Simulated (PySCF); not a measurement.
An unknown gives this computed stick spectrum. Computed with TDDFT CAM-B3LYP/def2-SVPD, vertical, gas phase, core orbitals frozen in the response in PySCF. Geometries: PBE0-D3(BJ)/def2-SVP, one conformer each.

```tsv
state	ν̃ (cm⁻¹)	f	main configurations (H = HOMO, L = LUMO)
S1	38950	0.0008	H-1→L (95%)
S2	49210	0.524	H→L (96%)
S3	58380	0.015	H→L+1 (90%)
S4	60770	0.020	H-1→L+2 (56%), H-1→L+1 (32%)
S5	61490	0.015	H→L+2 (90%)
S6	64800	0.0037	H-3→L (62%), H-1→L+4 (30%)
S7	66280	0.084	H-2→L (51%), H→L+4 (42%)
S8	68020	0.0014	H→L+3 (60%), H-1→L+4 (14%), H-3→L (13%)
S9	68150	0.0028	H-1→L+1 (40%), H-1→L+2 (23%), H→L+4 (19%)
S10	68180	0.0003	H-1→L+4 (38%), H→L+3 (27%), H-3→L (18%)
```

Question: Which structure fits? All have the formula C3H4FN.
A. `[H]/N=C/C=C\F`
B. `N#CCCF`
C. `C[C@@H](F)C#N`
D. `FC[C@H]1C=N1`

Answer: A. Its S1, at 4.83 eV, is the lowest among the candidates; the nearest of the others has S1 at 5.23 eV. S1 is HOMO-1→LUMO (95%). Löwdin shares by element: HOMO carbon 54% or more, nitrogen 20%, fluorine 12% (atoms not listed hold the other 15%); LUMO carbon 60%, nitrogen 26%. At the same level the other candidates give, for their lowest levels:
- `C[C@@H](F)C#N`: 7.25 eV (f 0.000); 7.88 eV (f 0.002); 8.14 eV (f 0.000); 8.72 eV (f 0.011); 9.09 eV (f 0.029); T1 6.14 eV; HOMO -11.26, LUMO 0.72 eV
- `FC[C@H]1C=N1`: 5.23 eV (f 0.000); 6.99 eV (f 0.034); 7.68 eV (f 0.000); 8.23 eV (f 0.081); 8.40 eV (f 0.020); T1 4.49 eV; HOMO -9.70, LUMO 0.19 eV
- `N#CCCF`: 7.62 eV (f 0.000); 7.99 eV (f 0.004); 8.04 eV (f 0.001); 8.98 eV (f 0.011); 9.04 eV (f 0.020); T1 6.28 eV; HOMO -11.17, LUMO 0.92 eV

Shape of the structure used: `[H]/[N:1]=[CH:2]/[CH:3]=[CH:4]\[F:5]`: N1–C2–C3–C4 -179°.
Triplets come from the Tamm–Dancoff approximation.

Run times: 4 timed runs behind this (TDDFT CAM-B3LYP/def2-SVPD; inputs of 9 atoms) took 35 to 76 s of wall time each, on one thread (processor not recorded).
